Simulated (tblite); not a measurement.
# C3H5O (SMILES C[C]1CO1) at 3 levels

Wanted: a comparison of 3 runs (IPEA1-xTB, GFN2-xTB, GFN1-xTB) of C3H5O. 

The calculation is run with tblite 0.8.0.

12 further runs of the same task are left out: 12 set aside as unsound or not needed.

### Step 1. The structure to begin with

C3H5O: 9 atoms, total charge 0, spin state doublet. As SMILES, `C[C]1CO1`. The C1–H6 distance was set to 1.958 Å, away from the relaxed value. At this shape a bond of the SMILES string is far longer than usual.

Bond lengths: C1–C2 1.479 Å, C2–C3 1.449 Å, C2–O4 1.364 Å, C3–O4 1.430 Å, C1–H5 1.089 Å, C1–H7 1.097 Å, C3–H8 1.083 Å, C3–H9 1.087 Å. Some angles: C1–C2–C3 133.3°, C1–C2–O4 126.0°, C3–C2–O4 61.0°, C2–C3–O4 56.6°, C2–O4–C3 62.4°, C2–C1–H5 109.9°, C2–C1–H7 111.1°, C2–C3–H8 119.8°, C2–C3–H9 121.2°, O4–C3–H8 115.1°.

### Step 2. Energy and forces at IPEA1-xTB (run 1)

Contents of input.xyz:

```xyz
9

C      0.191431     0.688898    -1.034840
C      0.726061    -0.582032    -0.500700
C      1.382311    -0.939582     0.740740
O      2.030271    -0.981122    -0.533460
H      0.242281     0.683498    -2.122160
H     -1.673120     0.903910    -0.475430
H      0.769411     1.545828    -0.667280
H      1.192511    -1.905972     1.190970
H      1.768441    -0.177912     1.413120
```

Contents of xtb_job.py:

```python
# IPEA1-xTB energy and gradient with ASE
import json
import numpy as np
from ase.io import read
from tblite.ase import TBLite
from ase.units import Debye

molecule = read("input.xyz")
start = molecule.get_positions()

molecule.calc = TBLite(
    method="IPEA1-xTB",
    multiplicity=2,
    accuracy=0.1,
    spin_polarization=1.0,
)
print(f"Energy: {molecule.get_potential_energy():.6f} eV")
print(f"Dipole: {np.linalg.norm(molecule.get_dipole_moment()) / Debye:.4f} D")
print("Charges:", np.round(molecule.get_charges(), 4))
print("Forces (eV/angstrom):")
for a, F in zip(molecule, molecule.get_forces()):
    print(f"{a.symbol:<2} {F[0]:11.6f} {F[1]:11.6f} {F[2]:11.6f}")
json.dump(dict(energy=molecule.get_potential_energy(), forces=molecule.get_forces().tolist(), dipole=molecule.get_dipole_moment().tolist(), charges=molecule.get_charges().tolist(),
               symbols=molecule.get_chemical_symbols(), start=start.tolist(), final=molecule.positions.tolist()), open("results.json", "w"))
```

Started as:

```console
$ python xtb_job.py
```

The program printed:

```text
------------------------------------------------------------
  cycle        total energy    energy error   density error
------------------------------------------------------------
      1     -14.38351353088  -1.4556971E+01   3.3611942E-01
      2     -14.42521442011  -4.1700889E-02   2.2501809E-01
      3     -14.32030713176   1.0490729E-01   1.4234639E-01
      4     -14.47252602572  -1.5221889E-01   4.4695618E-02
      5     -14.49039596624  -1.7869941E-02   1.4170186E-02
      6     -14.49054773243  -1.5176620E-04   1.1457668E-02
      7     -14.49053171761   1.6014824E-05   9.1788411E-03
      8     -14.49066090160  -1.2918400E-04   1.3167555E-03
      9     -14.49066394660  -3.0450009E-06   7.4061917E-04
     10     -14.49066438362  -4.3702077E-07   3.1340568E-04
     11     -14.49066453756  -1.5393440E-07   2.7764446E-04
     12     -14.49066462525  -8.7691435E-08   3.0119976E-05
     13     -14.49066462940  -4.1520316E-09   9.9956309E-06
     14     -14.49066462954  -1.3858070E-10   9.6332553E-06
     15     -14.49066462967  -1.2998846E-10   1.8253600E-06
------------------------------------------------------------

 total:                                   0.011 sec
Energy: -394.311069 eV
Dipole: 1.5117 D
Charges: [-0.0214  0.0547  0.0368 -0.2315  0.0336 -0.0107  0.0512  0.0404  0.0468]
Forces (eV/angstrom):
C    -1.846199   -0.386994    0.925110
C    -0.873198    0.565535   -0.137008
C     0.127694   -0.110165    0.465582
O    -0.354713    0.359171   -0.381536
H    -0.862967    0.114765    0.203719
H     4.799065   -0.545729   -1.448899
H    -0.919659   -0.033452    0.346091
H    -0.021831    0.091572    0.057642
H    -0.048193   -0.054704   -0.030703
```

Run time: 1.1 s. Hardware: 1 thread of Intel Xeon at 2.70GHz, shared host.

### Step 3. Energy and forces at GFN2-xTB (run 2)

Contents of script.py:

```python
import json
import numpy as np
from tblite.interface import Calculator

symbols = ["C", "C", "C", "O", "H", "H", "H", "H", "H"]
numbers = np.array([6, 6, 6, 8, 1, 1, 1, 1, 1])
positions = np.array([
    [0.191431, 0.688898, -1.034840],
    [0.726061, -0.582032, -0.500700],
    [1.382311, -0.939582, 0.740740],
    [2.030271, -0.981122, -0.533460],
    [0.242281, 0.683498, -2.122160],
    [-1.673120, 0.903910, -0.475430],
    [0.769411, 1.545828, -0.667280],
    [1.192511, -1.905972, 1.190970],
    [1.768441, -0.177912, 1.413120],
]) / 0.529177210903  # angstrom to bohr

calculator = Calculator("GFN2-xTB", numbers, positions, charge=0, uhf=1)
calculator.set("accuracy", 0.1)
res = calculator.singlepoint()

print(f"Energy: {res.get('energy'):.8f} Eh")
eps = np.atleast_2d(res.get("orbital-energies")) * 27.211386
occ = np.atleast_2d(res.get("orbital-occupations"))
filled = occ.sum(axis=0) if eps.shape[0] == 1 else occ[0]
homo = np.nonzero(filled > 0.5)[0].max()
print(f"HOMO {eps[0, homo]:.4f} eV")
if homo + 1 < eps.shape[1]:
    print(f"LUMO {eps[0, homo + 1]:.4f} eV, gap {eps[0, homo + 1] - eps[0, homo]:.4f} eV")
mu = res.get("dipole") * 2.541746
print(f"dipole: {np.linalg.norm(mu):.4f} D, components " + " ".join(f"{c:.4f}" for c in mu))
q = res.get("charges")
g = res.get("gradient")
print("atom     charge      dE/dx        dE/dy        dE/dz   (Eh/bohr)")
for i, s in enumerate(symbols):
    print(f"{s:<2}{i + 1:<3} {q[i]:9.4f} {g[i, 0]:12.7f} {g[i, 1]:12.7f} {g[i, 2]:12.7f}")
print(f"gradient norm {np.linalg.norm(g):.6f} Eh/bohr")
out = {k: np.asarray(res.get(k)).tolist() for k in ("energy", "gradient", "charges", "dipole", "orbital-energies", "orbital-occupations")}
out.update(symbols=symbols, positions=(positions * 0.529177210903).tolist())
json.dump(out, open("results.json", "w"))
```

Started as:

```console
$ python script.py
```

The program printed:

```text
------------------------------------------------------------
  cycle        total energy    energy error   density error
------------------------------------------------------------
      1     -12.75308630231  -1.2879326E+01   1.7103385E-01
      2     -12.80007134670  -4.6985044E-02   7.1456956E-02
      3     -12.79898766571   1.0836810E-03   4.1340424E-02
      4     -12.80411956649  -5.1319008E-03   1.7433894E-02
      5     -12.80531172815  -1.1921617E-03   6.3893886E-03
      6     -12.80535363588  -4.1907730E-05   4.1791778E-03
      7     -12.80542526524  -7.1629357E-05   1.5299195E-03
      8     -12.80542848650  -3.2212623E-06   7.9214894E-04
      9     -12.80542967968  -1.1931806E-06   9.7259761E-05
     10     -12.80542968232  -2.6372895E-09   4.9171217E-05
     11     -12.80542969215  -9.8333928E-09   1.4830234E-05
     12     -12.80542969332  -1.1617356E-09   3.1006271E-06
     13     -12.80542969337  -5.2308380E-11   7.9745335E-07
------------------------------------------------------------

 total:                                   0.003 sec
Energy: -12.80542969 Eh
HOMO -8.9721 eV
LUMO -8.0396 eV, gap 0.9325 eV
dipole: 1.1508 D, components -0.1076 0.7590 0.8583
atom     charge      dE/dx        dE/dy        dE/dz   (Eh/bohr)
C 1     -0.0611    0.0183202    0.0129523   -0.0121811
C 2      0.0830    0.0106838   -0.0243887    0.0014543
C 3      0.0584   -0.0017523   -0.0009229   -0.0019063
O 4     -0.2701    0.0052212    0.0051351    0.0029066
H 5      0.0737    0.0113618   -0.0004896   -0.0026386
H 6     -0.0596   -0.0620924    0.0074519    0.0186900
H 7      0.0805    0.0179222   -0.0001317   -0.0068201
H 8      0.0537    0.0001325   -0.0000906    0.0003564
H 9      0.0413    0.0002029    0.0004842    0.0001388
gradient norm 0.078723 Eh/bohr
```

Wall time 0.18 s (1 thread of Intel Xeon at 2.70GHz, shared host).

### Step 4. Energy and forces at GFN1-xTB (run 3)

Contents of molecule.xyz:

```xyz
9

C      0.191431     0.688898    -1.034840
C      0.726061    -0.582032    -0.500700
C      1.382311    -0.939582     0.740740
O      2.030271    -0.981122    -0.533460
H      0.242281     0.683498    -2.122160
H     -1.673120     0.903910    -0.475430
H      0.769411     1.545828    -0.667280
H      1.192511    -1.905972     1.190970
H      1.768441    -0.177912     1.413120
```

Contents of xtb_job.py:

```python
import json
import numpy as np
from tblite.interface import Calculator
from tblite.interface import symbols_to_numbers

symbols = list(map(str, np.loadtxt("molecule.xyz", skiprows=2, usecols=0, dtype=str, ndmin=1)))
numbers = np.array(symbols_to_numbers(symbols))
positions = np.loadtxt("molecule.xyz", skiprows=2, usecols=(1, 2, 3), ndmin=2) / 0.52917721

xtb = Calculator("GFN1-xTB", numbers, positions, charge=0, uhf=1)
xtb.set("verbosity", 0)
xtb.set("accuracy", 0.1)
result = xtb.singlepoint()

print(f"total energy: {result.get('energy') * 627.5095:.8f} kcal/mol")
eps = np.atleast_2d(result.get("orbital-energies")) * 27.211386
occ = np.atleast_2d(result.get("orbital-occupations"))
filled = occ.sum(axis=0) if eps.shape[0] == 1 else occ[0]
homo = np.nonzero(filled > 0.5)[0].max()
print(f"HOMO {eps[0, homo]:.4f} eV")
if homo + 1 < eps.shape[1]:
    print(f"LUMO {eps[0, homo + 1]:.4f} eV, gap {eps[0, homo + 1] - eps[0, homo]:.4f} eV")
mu = result.get("dipole") * 2.541746
print(f"Dipole moment: {np.linalg.norm(mu):.4f} D, components " + " ".join(f"{c:.4f}" for c in mu))
q = result.get("charges")
g = result.get("gradient")
print("atom     charge      dE/dx        dE/dy        dE/dz   (Eh/bohr)")
for i, s in enumerate(symbols):
    print(f"{s:<2}{i + 1:<3} {q[i]:9.4f} {g[i, 0]:12.7f} {g[i, 1]:12.7f} {g[i, 2]:12.7f}")
print(f"gradient norm {np.linalg.norm(g):.6f} Eh/bohr")
out = {k: np.asarray(result.get(k)).tolist() for k in ("energy", "gradient", "charges", "dipole", "orbital-energies", "orbital-occupations")}
out.update(symbols=symbols, positions=(positions * 0.529177210903).tolist())
json.dump(out, open("results.json", "w"))
```

Started as:

```console
$ python xtb_job.py
```

The program printed:

```text
total energy: -8469.85548827 kcal/mol
HOMO -9.5907 eV
LUMO -8.6526 eV, gap 0.9380 eV
Dipole moment: 1.7567 D, components -0.8018 0.8771 1.2937
atom     charge      dE/dx        dE/dy        dE/dz   (Eh/bohr)
C 1     -0.0601    0.0326301    0.0047371   -0.0153656
C 2      0.1653    0.0093024   -0.0122822   -0.0008238
C 3      0.1555   -0.0014245   -0.0028909    0.0017260
O 4     -0.4000    0.0061562    0.0013701    0.0016172
H 5      0.0490    0.0089726   -0.0005229   -0.0013305
H 6     -0.0287   -0.0695873    0.0080118    0.0210328
H 7      0.0579    0.0148764    0.0001153   -0.0053900
H 8      0.0309    0.0000109    0.0020482   -0.0002850
H 9      0.0301   -0.0009367   -0.0005866   -0.0011811
gradient norm 0.085474 Eh/bohr
```

It took 0.22 s on 1 thread of Intel Xeon at 2.70GHz, shared host.

### Step 5. All runs side by side

```
run      level  spin polarization  energy (Eh)  dipole moment (D)  largest force (eV/Å)  wall time
  1  IPEA1-xTB                  1   -14.490665               1.51                 5.043      1.1 s
  2   GFN2-xTB                  –   -12.805430               1.15                 3.356     0.18 s
  3   GFN1-xTB                  –   -13.497573               1.76                 3.761     0.22 s
```

### Step 6. Outcome

| quantity | value |
| --- | --- |
| run 3: total energy | -13.49757 Eh |
| run 3: dipole moment | 1.76 D |
| run 3: HOMO energy (as the program lists it) | -9.59 eV |
| run 3: LUMO energy (as the program lists it) | -8.65 eV |
| run 3: largest force on an atom | 3.761 eV/Å |

What this shows: The dipole moment (its size) runs from 1.15 D (GFN2-xTB) to 1.76 D (GFN1-xTB). Force-field and semi-empirical energies have zeros of their own, so their totals don't compare. All runs together took 1.5 s, the longest 1.1 s.
